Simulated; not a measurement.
Input file:

```yaml
crystal:
  periodic: [false, false, false]
  atoms:
    - {symbol: Al, position_ang: [0.000000, 0.000000, 1.744559]}
    - {symbol: Al, position_ang: [0.000000, 0.000000, -1.744559]}
    - {symbol: H, position_ang: [0.000000, 0.000000, 4.133141]}
    - {symbol: H, position_ang: [0.000000, 0.000000, -4.133141]}
basis:
  gaussian: {orbitals: 6-31G}
magnetization: {spin_polarized: false, initial_magnetization: 2}
correlation: {active_space: {window: {electrons: 2, orbitals: 5}, fixed_orbitals: true, states: [{multiplicity: 3, weights: [1, 0.5]}], root: 1}}
```

```sh
$ dft run in.yaml --threads 1 --pin off --events-out ev --progress --plain --max-ram 2393MiB
```

Output:

```
585 factors; integrals over basis functions are off by at most 1.2e-7 eV
mean field evaluation 1: about -13188.8443 eV, gradient 6.2e0 eV
mean field evaluation 2: about -13188.8452 eV, gradient 6.2e0 eV
mean field evaluation 4: about -13189.3322 eV, gradient 8.5e-1 eV
mean field evaluation 8: about -13189.3617 eV, gradient 1.6e-3 eV
mean field evaluation 16: about -13189.3617 eV, gradient 2.2e-4 eV
mean field evaluation 32: about -13190.3734 eV, gradient 4.1e-6 eV
mean field evaluation 64: about -13190.2658 eV, gradient 2.3e0 eV
mean field -13190.37341545 eV, -484.7372822615 hartree, gradient 4.1e-6 eV, S^2 2.000000; 8 other end points of the search recorded, 0 dependent functions left out
reference -13190.37341545 eV, -484.7372822615 hartree; 15, 13 occupied and 15, 17 virtual orbitals, 585 factors
state -13190.37341545 eV, -484.7372822615 hartree
state -13190.16028669 eV, -484.7294499240 hartree
Total energy: -13190.16028669 eV, -484.7294499240 hartree
```

Ran on 1 thread of Arm Neoverse V1, shared host: 0.57 s wall, 0.16 GiB peak host memory.
